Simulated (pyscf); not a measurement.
Optimised with ωB97X-D3(BJ)/def2-SVP in PySCF. Correlated levels are frozen-core, on RHF or UHF. ΔMP2 is the change of the MP2 total energy from the triple- to the quadruple-zeta basis.

SMILES: [AlH]([F])[CH2]C
```xyz
10

C     -0.6488    -1.1686    -1.3751
C     -0.1232     0.2742    -1.3139
Al    -0.2736     1.1239     0.4330
F      0.2931     2.6882     0.6145
H     -0.0986    -1.8328    -0.6877
H     -1.7125    -1.2286    -1.0897
H     -0.5592    -1.6013    -2.3853
H     -0.6523     0.9105    -2.0483
H      0.9369     0.3150    -1.6272
H     -0.8976     0.4648     1.7279
```
Charge 0, spin multiplicity 1.

**Question.** What is the homolytic dissociation enthalpy (298 K, CCSD(T)/def2-TZVPP + ΔMP2(QZVPP)) of the C–C bond of `[CH3][CH2][AlH][F]`, to CH₃• + •H₂C–AlH–F?

**Answer.** C–C to CH₃• + •H₂C–AlH–F: 80.9 kcal/mol. The radicals are drawn with the spin at the cut bond; how far it spreads was not checked. •H₂C–AlH–F lies 15.8 kcal/mol over its isomer [H₃C–Al–F]• (electronic energy, ωB97M-D3(BJ)/def2-TZVP). The CCSD(T) − MP2 part came from the unnamed code, without density fitting, on the same reference.
